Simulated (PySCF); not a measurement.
Isomers of C6H8, mass 80.063 u with the commonest isotopes. Theory: PBE0/def2-SVPD in PySCF (dipole) on a GFN2-xTB geometry, gas phase. One conformer each, none proved a minimum here; rigid rotors.

Question: Order these by rotational constant C, largest first.
A. `[CH3:1]/[CH:2]=[CH:3]\[C:4]1=[CH:5][CH2:6]1` with C2–C3–C4–C5 180°
B. `C1(C#CC)CC1`
C. `C=C1CCC1=C`

Answer: C (2348 MHz), A (1933 MHz), B (1589 MHz).

Question: Order these by dipole moment, largest first.
A. `CC#CC1CC1`
B. `C=C1CCC1=C`
C. `[CH3:1]/[CH:2]=[CH:3]\[C:4]1=[CH:5][CH2:6]1` with C2–C3–C4–C5 180°

Answer: C (0.69 D), B (0.49 D), A (0.18 D).

Question: Order these by radius of gyration √(Σ m r²/M), smallest first.
A. `[CH3:1]/[CH:2]=[CH:3]\[C:4]1=[CH:5][CH2:6]1` with C2–C3–C4–C5 180°
B. `C=C1CCC1=C`
C. `CC#CC1CC1`

Answer: B (1.652 Å), A (1.818 Å), C (2.042 Å).

| SMILES | point group | Ia (u·Å²) | Ib (u·Å²) | Ic (u·Å²) | κ | μa (D) | μb (D) | μc (D) |
| --- | --- | --- | --- | --- | --- | --- | --- | --- |
| CC#CC1CC1 | – | 37.36 | 312.52 | 317.96 | -1.00 | 0.06 | 0.01 | 0.17 |
| C=C1CCC1=C | C2v | 100.16 | 121.44 | 215.27 | 0.34 | 0.00 | 0.49 | 0.00 |
| C/C=C\C1=CC1 | Cs | 62.53 | 205.34 | 261.44 | -0.83 | 0.66 | 0.18 | 0.00 |

Timing: 3 timed runs behind this (TDDFT PBE0/def2-SVPD; inputs of 14 atoms) took 15 to 34 s of wall time each, on one thread of Arm Neoverse N1 or Arm Neoverse V2 (where recorded). Some hosts were shared, so the times are rough.
